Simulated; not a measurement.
**C3H8FN: geometry optimisation**

Aim: relax C3H8FN at this level.

Method: RKS PBE-D4/def2-SVP; program: unnamed code.

## Step 1: The system as given

SMILES `CN(C)CF`, 13 atoms, charge 0, spin multiplicity 1.

Atoms are counted from 1 here; the program's logs count them from 0.

Bond lengths: C1–N2 1.455 Å, C1–H6 1.109 Å, C1–H7 1.110 Å, C1–H8 1.118 Å, N2–C3 1.455 Å, N2–C4 1.408 Å, C3–H9 1.109 Å, C3–H10 1.110 Å, C3–H11 1.118 Å, C4–F5 1.420 Å, C4–H12 1.112 Å, C4–H13 1.112 Å. Angles: N2–C1–H6 109.7°, N2–C1–H7 110.0°, N2–C1–H8 113.3°, H6–C1–H7 107.9°, H6–C1–H8 107.9°, H7–C1–H8 107.9°, C1–N2–C3 113.7°, C1–N2–C4 115.6°, C3–N2–C4 115.5°, N2–C3–H9 109.6°, N2–C3–H10 110.0°, N2–C3–H11 113.3°, H9–C3–H10 107.9°, H9–C3–H11 107.9°, H10–C3–H11 107.9°, N2–C4–F5 114.1°, N2–C4–H12 109.8°, N2–C4–H13 109.7° and more.

Geometry (Å):

```
C    -1.2872    0.3635    0.4327
N    -0.1567   -0.2119   -0.2795
C     0.6052   -1.1683    0.5089
C     0.6080    0.6943   -1.0391
F     1.3361    1.6320   -0.2606
H    -1.8648    1.0181   -0.2509
H    -1.9633   -0.4425    0.7858
H    -0.9872    0.9740    1.3197
H     1.3977   -1.6222   -0.1198
H    -0.0594   -1.9839    0.8616
H     1.0960   -0.7131    1.4040
H     1.3566    0.1384   -1.6457
H    -0.0606    1.2867   -1.7022
```

## Step 2: Relaxation

input.yaml reads:

```yaml
crystal:
  periodic: [false, false, false]
  atoms:
    - { symbol: C, position_ang: [-1.287192, 0.363502, 0.432673] }
    - { symbol: "N", position_ang: [-0.156666, -0.211897, -0.279514] }
    - { symbol: C, position_ang: [0.605215, -1.168322, 0.508875] }
    - { symbol: C, position_ang: [0.607995, 0.694338, -1.039092] }
    - { symbol: F, position_ang: [1.3361, 1.63199, -0.26058] }
    - { symbol: H, position_ang: [-1.864751, 1.018108, -0.25091] }
    - { symbol: H, position_ang: [-1.963305, -0.442456, 0.785774] }
    - { symbol: H, position_ang: [-0.987178, 0.973984, 1.31967] }
    - { symbol: H, position_ang: [1.3977, -1.622177, -0.119771] }
    - { symbol: H, position_ang: [-0.059381, -1.983895, 0.861601] }
    - { symbol: H, position_ang: [1.096011, -0.713132, 1.403969] }
    - { symbol: H, position_ang: [1.356601, 0.138387, -1.64571] }
    - { symbol: H, position_ang: [-0.060649, 1.286671, -1.702185] }
basis:
  gaussian: { orbitals: def2-SVP }
hamiltonian:
  xc: pbe
  dispersion: d4
output:
  forces: true
relax:
  f_tol: 0.003
  max_steps: 120
```

Command:

```
$ dft run input.yaml --threads 1 --pin off --max-ram 2560MiB --backend cpu --events-out ev --progress --plain --runs-dir out
```

Output:

```text
Warning: RAYON_NUM_THREADS=1 ignored (pool sized by the plan → 1); use --threads N
The last accepted step is kept in <dir> (removed where the run ends without a failure and the disk answers)
Engine: dft, aarch64-unknown-linux-gnu
Functional definition: PBE
  parameter kappa = 0.804
  parameter beta = 0.06672455060314922
  exchange = pbe_x(kappa = kappa, mu = beta*pi^2/3)
  correlation = pbe_c(beta = beta)
1258 factors; their error is unknown
mean field evaluation 1: about -7424.8305 eV, gradient 5.9e1 eV
mean field evaluation 2: about -7412.4219 eV, gradient 9.1e1 eV
mean field evaluation 4: about -7433.5961 eV, gradient 6.2e0 eV
mean field evaluation 8: about -7433.5803 eV, gradient 3.7e-1 eV
mean field evaluation 16: about -7433.5806 eV, gradient 3.7e-5 eV
mean field -7433.58059436 eV, -273.1790481809 hartree, gradient 3.7e-5 eV, S^2 0.000000; 0 other end points of the search recorded, 0 dependent functions left out
the calculation of the forces begins
reference -7433.58062511 eV, -273.1790493109 hartree; 21, 21 occupied and 89, 89 virtual orbitals, 1258 factors
relax step   1: F+E_penalty+E_count = -7433.79936353 eV  Δ(F+E_penalty+E_count) = +0.000e0 eV  max|allowed force component| = 2.647e-2 eV/Å  Δτ_max = 0.0000 Å  (26 SCF iters, accepted)
these checks for a lower state are left out or cut short: starts, cluster_reference, orbital_swaps, neighbouring_geometries, increment
1258 factors; their error is unknown
mean field -7433.58063025 eV, -273.1790494999 hartree, gradient 6.5e-6 eV, S^2 0.000000; 0 other end points of the search recorded, 0 dependent functions left out
the calculation of the forces begins
reference -7433.58066100 eV, -273.1790506300 hartree; 21, 21 occupied and 89, 89 virtual orbitals, 1258 factors
relax step   2: F+E_penalty+E_count = -7433.79941448 eV  Δ(F+E_penalty+E_count) = -5.096e-5 eV  max|allowed force component| = 1.136e-2 eV/Å  Δτ_max = 0.0013 Å  (31 SCF iters, accepted)
these checks for a lower state are left out or cut short: starts, cluster_reference, orbital_swaps, neighbouring_geometries, increment
1258 factors; their error is unknown
mean field -7433.58062681 eV, -273.1790493735 hartree, gradient 6.5e-6 eV, S^2 0.000000; 0 other end points of the search recorded, 0 dependent functions left out
the calculation of the forces begins
reference -7433.58065757 eV, -273.1790505036 hartree; 21, 21 occupied and 89, 89 virtual orbitals, 1258 factors
relax step   3: F+E_penalty+E_count = -7433.79941863 eV  Δ(F+E_penalty+E_count) = -4.145e-6 eV  max|allowed force component| = 1.696e-3 eV/Å  Δτ_max = 0.0006 Å  (31 SCF iters, accepted)
1258 factors; their error is unknown
mean field evaluation 32: about -7433.6657 eV, gradient 1.9e-4 eV
mean field -7433.58062681 eV, -273.1790493735 hartree, gradient 6.5e-6 eV, S^2 0.000000; 1 other end points of the search recorded, 0 dependent functions left out
the calculation of the forces begins
reference -7433.58065757 eV, -273.1790505036 hartree; 21, 21 occupied and 89, 89 virtual orbitals, 1258 factors
Total energy: -7433.79944938 eV, -273.1870909544 hartree
Atom 0 at    -1.286800     0.364087     0.432426 Å, force     0.000391    -0.000388    -0.000386 eV/Å
Atom 1 at    -0.156944    -0.212389    -0.279611 Å, force    -0.000149    -0.001110     0.000557 eV/Å
Atom 2 at     0.605624    -1.168070     0.508510 Å, force    -0.000992     0.000880    -0.000846 eV/Å
Atom 3 at     0.607584     0.694129    -1.039463 Å, force    -0.000818    -0.001091    -0.001696 eV/Å
Atom 4 at     1.335121     1.631240    -0.259129 Å, force     0.001047     0.001527     0.001327 eV/Å
Atom 5 at    -1.865465     1.018452    -0.250577 Å, force    -0.000178    -0.000098    -0.000023 eV/Å
Atom 6 at    -1.962007    -0.442709     0.785472 Å, force    -0.000274     0.000187     0.000231 eV/Å
Atom 7 at    -0.987528     0.974410     1.319593 Å, force     0.000279     0.000127    -0.000128 eV/Å
Atom 8 at     1.398123    -1.623394    -0.119308 Å, force    -0.000075    -0.000338    -0.000004 eV/Å
Atom 9 at    -0.060081    -1.982671     0.861686 Å, force     0.000290    -0.000156     0.000288 eV/Å
Atom 10 at     1.096769    -0.713309     1.403536 Å, force     0.000278     0.000159     0.000074 eV/Å
Atom 11 at     1.356634     0.138895    -1.645743 Å, force     0.000052     0.000188     0.000293 eV/Å
Atom 12 at    -0.060529     1.286430    -1.702593 Å, force     0.000150     0.000114     0.000313 eV/Å
Dipole moment:    -0.191352    -0.238082    -0.035819 e Å
```

Wall time 14 s (1 thread of Arm Neoverse V2, shared host); peak memory 0.14 GiB.

Step by step:

| step | energy from step 1 (eV) | largest force component (eV/Å) |
| --- | --- | --- |
| 1 | 0.0000 | 0.0265 |
| 2 | 0.0000 | 0.0114 |
| 3 | -0.0001 | 0.0017 |

Bond lengths before and after, largest changes first:

| bond | before (Å) | after (Å) | change (Å) |
| --- | --- | --- | --- |
| C4–F5 | 1.420 | 1.420 | +0.000 |
| C4–H13 | 1.112 | 1.112 | -0.000 |
| N2–C3 | 1.455 | 1.455 | -0.000 |
| N2–C4 | 1.408 | 1.408 | +0.000 |
| C4–H12 | 1.112 | 1.112 | -0.000 |
| C1–N2 | 1.455 | 1.455 | -0.000 |
| C1–H8 | 1.118 | 1.118 | -0.000 |
| C3–H9 | 1.109 | 1.109 | +0.000 |

## Step 3: What came out

| quantity | value |
| --- | --- |
| energy gained | 0.0001 eV |
| root mean square move | 0.001 Å |
| dipole moment | 1.48 D |

**Reading.** Bond lengths: C1–N2 1.455 Å, C1–H6 1.109 Å, C1–H7 1.110 Å, C1–H8 1.118 Å, N2–C3 1.455 Å, N2–C4 1.408 Å, C3–H9 1.109 Å, C3–H10 1.110 Å, C3–H11 1.118 Å, C4–F5 1.420 Å, C4–H12 1.112 Å, C4–H13 1.112 Å. Angles: N2–C1–H6 109.7°, N2–C1–H7 109.9°, N2–C1–H8 113.4°, H6–C1–H7 107.9°, H6–C1–H8 107.8°, H7–C1–H8 107.9°, C1–N2–C3 113.7°, C1–N2–C4 115.5°, C3–N2–C4 115.5°, N2–C3–H9 109.7°, N2–C3–H10 109.9°, N2–C3–H11 113.4°, H9–C3–H10 107.9°, H9–C3–H11 107.8°, H10–C3–H11 107.9°, N2–C4–F5 114.0°, N2–C4–H12 109.8°, N2–C4–H13 109.8° and more. No frequencies were computed here.
